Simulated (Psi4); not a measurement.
# C4H4N2 (SMILES c1cnccn1): M06-2X/cc-pVDZ, part 2 of 2

Psi4 1.11. Earlier steps stand in the parts before.

## 3. The distorted shape: a single-point energy at M06-2X/cc-pVDZ

Input file c4h4n2.py:

```python
import psi4

psi4.set_memory('1600 MB')
psi4.set_num_threads(1)
psi4.core.set_output_file('run.log', False)

mol = psi4.geometry("""
0 1
C
C 1 1.388385
N 2 1.326633 1 121.96822
C 3 1.32662 2 116.06406 1 0.00648
C 4 1.388316 3 121.96891 2 -0.00974
N 1 1.326647 2 121.96709 3 0.00017
H 1 2.3895 6 117.21521 5 179.9966
H 2 1.086159 3 117.21855 4 -179.99679
H 4 1.086137 3 117.21458 2 -179.99986
H 5 1.086169 6 117.21206 1 -179.99268
symmetry c1
no_reorient
no_com
""")

psi4.set_options({
    'basis': 'cc-pVDZ',
    'puream': True,
    'e_convergence': 1e-09,
    'd_convergence': 1e-08,
    'scf_type': 'pk',
    'dft_radial_points': 99,
    'dft_spherical_points': 590,
})

energy_value, wavefunction = psi4.energy('M06-2X', molecule=mol, return_wfn=True)
print('E =', round(energy_value, 9))
for k, v in sorted(psi4.core.scalar_variables().items()):
    print(f'{k:45s} {v:18.10f}')
```

Run with:

```sh
$ python c4h4n2.py
```

run.log:

```text
=> Loading Basis Set <=

    Name: CC-PVDZ
    Role: ORBITAL
    Keyword: BASIS

         ---------------------------------------------------------
                                   SCF
                              RKS Reference
                        1 Threads,   1525 MiB Core
         ---------------------------------------------------------

  ==> Geometry <==

    Molecular point group: c1
    Full point group: C1

    Geometry (in Angstrom), charge = 0, multiplicity = 1:

       Center              X                  Y                   Z               Mass
    ------------   -----------------  -----------------  -----------------  -----------------
         C           -0.000033170779     1.111351069075    -0.685802958133    12.000000000000
         C           -0.000033170779     1.111351069075     0.702582041867    12.000000000000
         N           -0.000033170779    -0.014087282383     1.404966291232    14.003074004430
         C            0.000101608130    -1.139520730716     0.702598752400    12.000000000000
         C            0.000034599111    -1.139549582242    -0.685717245683    12.000000000000
         N           -0.000036510098    -0.014113011669    -1.388172423268    14.003074004430
         H           -0.000033727944     3.163457669070    -1.909963385633     1.007825032230
         H           -0.000088296128     2.044189644799     1.258957420441     1.007825032230
         H            0.000101714477    -2.072297004561     1.259035636262     1.007825032230
         H            0.000156601386    -2.072359345609    -1.242160438690     1.007825032230

  Running in c1 symmetry.

  Rotational constants: A =      0.20752  B =      0.19002  C =      0.09919 [cm^-1]
  Rotational constants: A =   6221.23225  B =   5696.50857  C =   2973.65947 [MHz]
  Nuclear repulsion =  206.276627920607098

  Charge       = 0
  Multiplicity = 1
  Electrons    = 42
  Nalpha       = 21
  Nbeta        = 21

  ==> Algorithm <==

  SCF Algorithm Type is PK.
  DIIS enabled.
  MOM disabled.
  Fractional occupation disabled.
  Guess Type is SAD.
  Energy threshold   = 1.00e-09
  Density threshold  = 1.00e-08
  Integral threshold = 1.00e-12

  ==> Primary Basis <==

  Basis Set: CC-PVDZ
    Blend: CC-PVDZ
    Number of shells: 48
    Number of basis functions: 104
    Number of Cartesian functions: 110
    Spherical Harmonics?: true
    Max angular momentum: 2

  ==> DFT Potential <==

   => LibXC <=

    Version 7.1.2

   => Composite Functional: M06-2X <=

    Deriv               =              1
    GGA                 =           TRUE
    Meta                =           TRUE

    Exchange Hybrid     =           TRUE
    MP2 Hybrid          =          FALSE

   => Exchange Functionals <=

    1.0000   XC_HYB_MGGA_X_M06_2X

   => Exact (HF) Exchange <=

    0.5400               HF

   => Correlation Functionals <=

    1.0000   XC_MGGA_C_M06_2X

   => LibXC Density Thresholds  <==

    XC_MGGA_C_M06_2X:  1.00E-12
    XC_HYB_MGGA_X_M06_2X:  1.00E-15

   => Molecular Quadrature <=

    Radial Scheme          =       TREUTLER
    Pruning Scheme         =           NONE
    Nuclear Scheme         =       TREUTLER

    Blocking Scheme        =         OCTREE
    BS radius alpha        =              1
    Pruning alpha          =              1
    Radial Points          =             99
    Spherical Points       =            590
    Total Points           =         546291
    Total Blocks           =           3850
    Max Points             =            256
    Max Functions          =            104
    Weights Tolerance      =       1.00E-15

  ==> Integral Setup <==

  Using in-core PK algorithm.
   Calculation information:
      Number of atoms:                  10
      Number of AO shells:              48
      Number of primitives:            152
      Number of atomic orbitals:       110
      Number of basis functions:       104

      Integral cutoff                 1.00e-12
      Number of threads:                 1

  Performing in-core PK
  Using 29817060 doubles for integral storage.
  We computed 664956 shell quartets total.
  Whereas there are 692076 unique shell quartets.

  ==> DiskJK: Disk-Based J/K Matrices <==

    J tasked:                  Yes
    K tasked:                  Yes
    wK tasked:                  No
    Memory [MiB]:              892
    Schwarz Cutoff:          1E-12

  Cached 6.7% of DFT collocation blocks in 0.232 [GiB].

  Minimum eigenvalue in the overlap matrix is 1.7971983137E-03.
  Reciprocal condition number of the overlap matrix is 3.2350013696E-04.
    Using symmetric orthogonalization.

  ==> Pre-Iterations <==

  SCF Guess: Superposition of Atomic Densities via on-the-fly atomic UHF (no occupation information).

   -------------------------
    Irrep   Nso     Nmo
   -------------------------
     A        104     104
   -------------------------
    Total     104     104
   -------------------------

  ==> Iterations <==

                        Total Energy        Delta E     RMS |[F,P]|

   @RKS iter SAD:  -263.63404960059592   -2.63634e+02   0.00000e+00
   @RKS iter   1:  -263.78105262028470   -1.47003e-01   5.43361e-03 DIIS/ADIIS
   @RKS iter   2:  -263.62172321072381    1.59329e-01   7.05938e-03 DIIS/ADIIS
   @RKS iter   3:  -264.03985972783721   -4.18137e-01   8.53605e-04 DIIS/ADIIS
   @RKS iter   4:  -264.04148497734838   -1.62525e-03   8.08611e-04 DIIS/ADIIS
   @RKS iter   5:  -264.04513797330776   -3.65300e-03   1.76807e-04 DIIS/ADIIS
   @RKS iter   6:  -264.04532156187292   -1.83589e-04   8.48740e-05 DIIS
   @RKS iter   7:  -264.04537249612986   -5.09343e-05   1.54014e-05 DIIS
   @RKS iter   8:  -264.04537614662542   -3.65050e-06   1.08712e-05 DIIS
   @RKS iter   9:  -264.04537690379254   -7.57167e-07   5.29654e-06 DIIS
   @RKS iter  10:  -264.04537715036241   -2.46570e-07   1.90572e-06 DIIS
   @RKS iter  11:  -264.04537717767295   -2.73105e-08   4.11896e-07 DIIS
   @RKS iter  12:  -264.04537717931396   -1.64101e-09   8.72012e-08 DIIS
   @RKS iter  13:  -264.04537717941491   -1.00954e-10   2.84239e-08 DIIS
   @RKS iter  14:  -264.04537717942566   -1.07434e-11   1.01571e-08 DIIS
   @RKS iter  15:  -264.04537717942628   -6.25278e-13   3.53861e-09 DIIS
  Energy and wave function converged.

  ==> Post-Iterations <==

   Electrons on quadrature grid:
      Ntotal   =   41.9999994995 ; deviation = -5.005e-07

    Orbital Energies [Eh]
    ---------------------

    Doubly Occupied:

       1A    -14.811108     2A    -14.802483     3A    -10.653582
       4A    -10.621241     5A    -10.620002     6A    -10.613260
       7A     -1.123786     8A     -1.043575     9A     -0.892088
      10A     -0.765809    11A     -0.750282    12A     -0.616891
      13A     -0.608793    14A     -0.553262    15A     -0.524406
      16A     -0.494324    17A     -0.413908    18A     -0.410802
      19A     -0.370213    20A     -0.346453    21A     -0.288501

    Virtual:

      22A     -0.089214    23A     -0.028066    24A     -0.002111
      25A      0.110503    26A      0.141226    27A      0.155837
      28A      0.173296    29A      0.207113    30A      0.308361
      31A      0.324506    32A      0.337345    33A      0.419084
      34A      0.451177    35A      0.474788    36A      0.475386
      37A      0.500522    38A      0.520902    39A      0.531652
      40A      0.548537    41A      0.564329    42A      0.565787
      43A      0.574813    44A      0.616711    45A      0.622366
      46A      0.637523    47A      0.723512    48A      0.726478
      49A      0.755307    50A      0.797623    51A      0.875080
      52A      0.889532    53A      0.897432    54A      0.904054
      55A      0.927851    56A      0.947186    57A      0.968840
      58A      0.998919    59A      1.029965    60A      1.081039
      61A      1.102547    62A      1.119090    63A      1.201901
      64A      1.213922    65A      1.236844    66A      1.265075
      67A      1.296129    68A      1.315151    69A      1.355807
      70A      1.426330    71A      1.502349    72A      1.535302
      73A      1.577124    74A      1.592718    75A      1.598914
      76A      1.609708    77A      1.662187    78A      1.669157
      79A      1.680955    80A      1.716883    81A      1.753762
      82A      1.827157    83A      1.828782    84A      1.876531
      85A      1.915726    86A      1.953485    87A      1.974431
      88A      2.017050    89A      2.152878    90A      2.158540
      91A      2.220219    92A      2.253618    93A      2.254379
      94A      2.379958    95A      2.433399    96A      2.539563
      97A      2.547893    98A      2.553146    99A      2.718475
     100A      2.791860   101A      2.819499   102A      2.872320
     103A      2.900473   104A      3.345408

    Final Occupation by Irrep:
              A
    DOCC [    21 ]
    NA   [    21 ]
    NB   [    21 ]

  @RKS Final Energy:  -264.04537717942628

   => Energetics <=

    Nuclear Repulsion Energy =            206.2766279206070976
    One-Electron Energy =                -763.3591463253263782
    Two-Electron Energy =                 310.7622327800649487
    DFT Exchange-Correlation Energy =     -17.7250915547719501
    Empirical Dispersion Energy =           0.0000000000000000
    VV10 Nonlocal Energy =                  0.0000000000000000
    Total Energy =                       -264.0453771794262821

Computation Completed

Properties will be evaluated at   0.000000,   0.000000,   0.000000 [a0]

Properties computed using the SCF density matrix

 Multipole Moments:

 ------------------------------------------------------------------------------------
     Multipole            Electronic (a.u.)      Nuclear  (a.u.)        Total (a.u.)
 ------------------------------------------------------------------------------------

 L = 1.  Multiply by 2.5417464519 to convert [e a0] to [Debye]
 Dipole X            :         -0.0000580            0.0001280            0.0000700
 Dipole Y            :         -1.7451894            0.9966035           -0.7485859
 Dipole Z            :          0.9602313           -0.5945270            0.3657043
 Magnitude           :                                                    0.8331389

 ------------------------------------------------------------------------------------

	total time  =         73 seconds =       1.22 minutes
```

Standard output:

```text
E = -264.045377179
CURRENT ENERGY                                   -264.0453771794
CURRENT REFERENCE ENERGY                         -264.0453771794
DD SOLVATION ENERGY                                 0.0000000000
DFT FUNCTIONAL TOTAL ENERGY                      -264.0453771794
DFT TOTAL ENERGY                                 -264.0453771794
DFT VV10 ENERGY                                     0.0000000000
DFT XC ENERGY                                     -17.7250915548
GRID ELECTRONS ALPHA                               20.9999997497
GRID ELECTRONS BETA                                20.9999997497
GRID ELECTRONS TOTAL                               41.9999994995
NUCLEAR REPULSION ENERGY                          206.2766279206
ONE-ELECTRON ENERGY                              -763.3591463253
PCM POLARIZATION ENERGY                             0.0000000000
PE ENERGY                                           0.0000000000
SCF ITERATION ENERGY                             -264.0453771794
SCF ITERATIONS                                     15.0000000000
SCF TOTAL ENERGY                                 -264.0453771794
TWO-ELECTRON ENERGY                               310.7622327801
XC GRID RADIAL POINTS                              99.0000000000
XC GRID SPHERICAL POINTS                          590.0000000000
XC GRID TOTAL POINTS                           546291.0000000000
```

It took 75 s on 1 thread of Intel Xeon Platinum 8488C (Sapphire Rapids), shared host; peak memory 0.74 GiB.

## 4. Summary of results

The summary covers parts 1 to 2.

At M06-2X/cc-pVDZ:

```
                                                         quantity          value
                                        first shape: total energy  -264.23214 Eh
                                       first shape: dipole moment         0.00 D
                                         first shape: HOMO energy       -8.47 eV
                                         first shape: LUMO energy       -0.27 eV
                                       first shape: HOMO–LUMO gap        8.20 eV
                            first shape: largest force on an atom     0.544 eV/Å
                                    distorted shape: total energy  -264.04538 Eh
                                   distorted shape: dipole moment         2.12 D
                                     distorted shape: HOMO energy       -7.85 eV
                                     distorted shape: LUMO energy       -2.43 eV
                                   distorted shape: HOMO–LUMO gap        5.42 eV
energy change with the C1–H7 bond stretched from 1.086 to 2.389 Å       5.082 eV
```

What this shows: With the C1–H7 bond stretched from 1.086 to 2.389 Å the energy rises by 5.08 eV (117 kcal/mol). The first shape isn't relaxed at this level, so the change isn't measured from a minimum. A restricted reference can't describe the breaking bond well at this length. The largest force (first shape) is 0.54 eV/Å: the shape isn't a stationary point for this species at this level.
